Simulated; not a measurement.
We consider rock-salt YN, described by LDA (PAW).

Numerical settings: plane-wave cutoff 520 eV, 12×12×12 k mesh, Fermi–Dirac smearing 0.01 eV, scalar-relativistic PAW data made under PBE.

The cell has the measured lattice: a = 4.8770 Å, b = 4.8770 Å, c = 4.8770 Å, α = 90.00°, β = 90.00°, γ = 90.00°.

Question: Estimate the band gap, smallest direct gap on the k points sampled and Γ–Γ gap that the calculation returns.

Answer: 
- band gap = 0.09 eV
- smallest direct gap on the k points sampled = 0.47 eV
- Γ–Γ gap = 3.07 eV

Note: cell and atoms aren't relaxed at this level (pressure -6.0 GPa).

Spin–orbit coupling is not included; it can close the smallest gap of 0.09 eV.

Computed values are for the static lattice.

Computing time: roughly 3 core-seconds.
